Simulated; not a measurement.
fcc Sr: transverse phonon frequency at L by level of theory

No measured value is used here.

```csv
level (code),value (cm⁻¹),cell (Å³/atom)
LDA,50,48.60
PBEsol,…,51.95
r²SCAN,46,56.77
```

Question: What belongs in the gaps?

Answer: 
- PBEsol, value (cm⁻¹): 49

Each level is taken at its own relaxed cell. Cutoffs differ between the levels. The program's density-functional and Hartree–Fock values are scalar-relativistic unless marked +SOC, with PAW data made under PBE.
